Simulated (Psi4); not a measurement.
# BH (SMILES [BH]): B3LYP/6-31G(d) (Cartesian functions)

What is the vertical singlet–triplet gap of BH at B3LYP/6-31G* (Cartesian functions)? 

The calculation is run with Psi4 1.11.

### 1 The molecule

The species is BH (2 atoms), meant as a singlet with charge 0. SMILES: `[BH]`. The bond length is the measured one.

Bond lengths: B1–H2 1.232 Å.

### 2 The energy at B3LYP/6-31G(d) (Cartesian functions)

The input, bh.inp:

```
memory 1600 mb

molecule {
  0 1
  B
  H 1 r2

  r2 = 1.2324
  symmetry c1
  no_reorient
  no_com
}

set {
  basis                6-31G*
  puream               false
  e_convergence        1e-09
  d_convergence        1e-08
  scf_type             pk
  dft_radial_points    99
  dft_spherical_points 590
}

energy('b3lyp')
```

The run is started by

```sh
$ psi4 -n 1 bh.inp bh.out
```

bh.out:

```text
[...]
  Running in c1 symmetry.
[...]
  Nuclear repulsion =    2.146937725860111
[...]
  Multiplicity = 1
[...]
  Nalpha       = 3
  Nbeta        = 3
[...]
    Number of basis functions: 17
[...]
   @RKS iter   1:   -25.28119703592859   -4.00684e-01   5.20338e-03 DIIS/ADIIS
[...]
   @RKS iter   7:   -25.28783575658245   -4.40536e-13   3.98666e-09 DIIS
[...]
    Orbital Energies [Eh]
    ---------------------
    Doubly Occupied:
       1A     -6.828574     2A     -0.476863     3A     -0.223044
    Virtual:
       4A     -0.074668     5A     -0.074668     6A      0.166275
       7A      0.393049     8A      0.426858     9A      0.426858
      10A      0.476354    11A      0.878966    12A      1.252375
      13A      1.252375    14A      1.270603    15A      1.270603
      16A      1.653318    17A      3.297333
    Final Occupation by Irrep:
              A
[...]
  @RKS Final Energy:   -25.28783575658245
   => Energetics <=
    Nuclear Repulsion Energy =              2.1469377258601106
    One-Electron Energy =                 -37.2925370995782401
    Two-Electron Energy =                  13.3411190593438747
    DFT Exchange-Correlation Energy =      -3.4833554422081940
    Empirical Dispersion Energy =           0.0000000000000000
    VV10 Nonlocal Energy =                  0.0000000000000000
    Total Energy =                        -25.2878357565824459
[...]
 Multipole Moments:
 ------------------------------------------------------------------------------------
     Multipole            Electronic (a.u.)      Nuclear  (a.u.)        Total (a.u.)
 ------------------------------------------------------------------------------------
 L = 1.  Multiply by 2.5417464519 to convert [e a0] to [Debye]
 Dipole X            :         -0.0000000            0.0000000           -0.0000000
 Dipole Y            :          0.0000000            0.0000000            0.0000000
 Dipole Z            :         -0.6369596            1.1570103            0.5200507
 Magnitude           :                                                    0.5200507
[...]
```

It took 3 s on 1 thread of AMD EPYC 7B13 (Zen 3), shared host; peak memory 0.25 GiB.

### 3 The triplet, same level

The input, job.inp:

```
memory 1600 MB

molecule {
  0 3
  B
  H 1 1.2324
  symmetry c1
}

set reference uks
set puream false
set e_convergence 1e-09
set d_convergence 1e-08
set scf_type pk
set dft_radial_points 99
set dft_spherical_points 590
set maxiter 100

E, wfn = energy("b3lyp/6-31G*", return_wfn=True)
```

The run is started by

```sh
$ psi4 -n 1 job.inp job.out
```

job.out:

```text
[...]
  Running in c1 symmetry.
[...]
  Nuclear repulsion =    2.146937725860111
[...]
  Multiplicity = 3
[...]
  Nalpha       = 4
  Nbeta        = 2
[...]
    Number of basis functions: 17
[...]
   @UKS iter   1:   -25.23927028934499   -3.58757e-01   5.69936e-03 DIIS/ADIIS
[...]
   @UKS iter   9:   -25.24640734585328   -7.14095e-13   2.84865e-09 DIIS
[...]
   @S^2 Observed:                2.000784574E+00
[...]
    Orbital Energies [Eh]
    ---------------------
    Alpha Occupied:
       1A     -6.824571     2A     -0.482904     3A     -0.288956
       4A     -0.177538
    Alpha Virtual:
       5A     -0.084608     6A      0.151515     7A      0.385162
       8A      0.400948     9A      0.425333    10A      0.443586
      11A      0.860369    12A      1.211617    13A      1.225250
      14A      1.238374    15A      1.250441    16A      1.615169
      17A      3.282849
    Beta Occupied:
[...]
  @UKS Final Energy:   -25.24640734585328
   => Energetics <=
    Nuclear Repulsion Energy =              2.1469377258601106
    One-Electron Energy =                 -37.2566361014849718
    Two-Electron Energy =                  13.3551577292443859
    DFT Exchange-Correlation Energy =      -3.4918666994728089
    Empirical Dispersion Energy =           0.0000000000000000
    VV10 Nonlocal Energy =                  0.0000000000000000
    Total Energy =                        -25.2464073458532816
[...]
 Multipole Moments:
 ------------------------------------------------------------------------------------
     Multipole            Electronic (a.u.)      Nuclear  (a.u.)        Total (a.u.)
 ------------------------------------------------------------------------------------
 L = 1.  Multiply by 2.5417464519 to convert [e a0] to [Debye]
 Dipole X            :         -0.0000000            0.0000000           -0.0000000
 Dipole Y            :          0.0000000            0.0000000            0.0000000
 Dipole Z            :         -1.0958382            1.1570103            0.0611721
 Magnitude           :                                                    0.0611721
[...]
```

Wall time 4.5 s (1 thread of AMD EPYC 7B13 (Zen 3), shared host); peak memory 0.25 GiB.

### 4 Summary of results

Level: B3LYP/6-31G* (Cartesian functions).

```
                                        quantity         value
                           singlet: total energy  -25.28784 Eh
                          singlet: dipole moment        1.32 D
                            singlet: HOMO energy      -6.07 eV
                            singlet: LUMO energy      -2.03 eV
                          singlet: HOMO–LUMO gap       4.04 eV
                           triplet: total energy  -25.24641 Eh
                          triplet: dipole moment        0.16 D
     triplet: HOMO energy (highest over α and β)      -4.83 eV
      triplet: LUMO energy (lowest over α and β)      -2.89 eV
                                   triplet: ⟨S²⟩         2.001
vertical energy of the triplet above the singlet      1.127 eV
```

**Reading.** At this shape the triplet lies 1.13 eV (26 kcal/mol) above the singlet.
